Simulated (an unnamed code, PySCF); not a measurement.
Reaction (SMILES): C[C]=O → [C-](=O)C (an electron is taken up)

Wanted: adiabatic electron affinity (0 K, with zero-point energies), in eV. Positive where the reaction releases energy. Conventions: open shells spin-unrestricted; no spin-orbit coupling; non-relativistic; dispersion terms only where a functional's name holds one. Ab initio and DFT rows: single points at B3LYP-D3(BJ) geometries (unnamed code), with unscaled harmonic terms from B3LYP/6-31G* at its own minima. Anions need diffuse functions, which STO-3G, LANL2DZ, def2-SVP, cc-pVDZ and Pople sets without + lack.

```tsv
species	coefficient	E at HF/3-21G (unnamed code), Eh	E at M06-2X/def2-TZVPD (PySCF), Eh	zero-point energy, kcal/mol
C[C]=O	+1	-151.43776	-153.17219	27.24
C[C-]=O	-1	-151.37207	-153.18096	24.86
```

 1 Eh = 27.2114 eV and 1 eV = 23.0605 kcal/mol.

Question: Compute it at each level from the table.

Answer: 
- HF/3-21G: the sum of coefficient times E is -0.06569 Eh, or -1.788 eV; the zero-point energies add 0.103. Result: -1.68 eV.
- M06-2X/def2-TZVPD: the sum of coefficient times E is 0.00877 Eh, or 0.239 eV; the zero-point energies add 0.103. Result: 0.34 eV.
